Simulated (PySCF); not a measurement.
## Vertical excitation energies

1-chloro-1-fluoroethylene, C2H2ClF.
SMILES with atom numbers: `[CH2:1]=[C:2]([F:3])[Cl:4]` (hydrogens: H5, H6 on C1)

Level of theory: TDDFT CAM-B3LYP/def2-SVPD, vertical, gas phase, core orbitals frozen in the response (PySCF). Isolated species at its PBE0-D3(BJ)/def2-SVP geometry, gas phase.

Q: List the vertical singlet excitations with oscillator strengths and describe the spectrum.

A: 

```tsv
state	E (eV)	E (kJ/mol)	λ (nm)	f	symmetry	main configurations (H = HOMO, L = LUMO)
S1	6.79	655	182.5	0.0002	–	H→L+1 (43%), H→L+2 (40%)
S2	7.05	681	175.8	0.346	A′	H→L (96%)
S3	7.26	700	170.8	0.0074	A″	H→L+1 (49%), H→L+2 (46%)
S4	8.09	780	153.3	0.0006	–	H-1→L (98%)
S5	8.32	802	149.1	0.014	A″	H→L+3 (70%), H→L+4 (11%)
S6	8.45	815	146.8	0.011	A′	H-1→L+1 (50%), H-1→L+2 (38%)
S7	8.72	841	142.2	0.0032	A″	H→L+4 (65%), H→L+3 (20%)
S8	8.98	867	138.0	0.041	A″	H→L+6 (46%), H→L+8 (15%), H→L+7 (11%)
S9	9.22	890	134.5	0.0097	A′	H-2→L (72%), H→L+5 (9%)
S10	9.28	895	133.6	0.0063	A′	H→L+5 (85%)
```

Triplets (Tamm–Dancoff): T1 4.22 eV, H→L (91%); T2 6.30 eV, H→L+1 (44%), H→L+2 (34%); T3 7.07 eV, H→L+2 (49%), H→L+1 (43%); T4 7.58 eV, H-1→L+1 (41%), H-1→L+2 (38%).

The lowest singlet lies at 6.79 eV (183 nm, vacuum ultraviolet) and is dark (f under 0.0005); its leading configuration is HOMO→LUMO+1 (43%). The most intense listed level is S2 at 7.05 eV (176 nm, f = 0.346), 0.26 eV above S1. Löwdin shares by element: HOMO carbon 62%, chlorine 24%, fluorine 8%; LUMO carbon 63%, chlorine 14%, fluorine 8% (atoms not listed hold the other 15%). The oscillator strengths of these states sum to 0.439; summed over the whole spectrum of an exact calculation they would give the number of electrons, 40 (Thomas–Reiche–Kuhn). Orbital energies (eV): HOMO-3 -13.10, HOMO-2 -11.97, HOMO-1 -11.11, HOMO -9.09, LUMO 0.81, LUMO+1 1.27, LUMO+2 1.61. The listed states span 2.48 eV, and the widest gap between neighbours is 0.83 eV (S3 to S4). All these states lie below the vertical ionisation energy of 10.20 eV (ΔSCF). Symmetry labels in Cs follow from the direction of the transition dipole and are given only for states with f of 0.002 or more. Singlets were solved by full linear response, triplets in the Tamm–Dancoff approximation.

Time: 12 s (grids of density and orbitals included); peak memory 0.48 GiB. Hardware: Arm Neoverse V1, one thread, shared host with 32 logical CPUs at a one-minute load of 8.8.
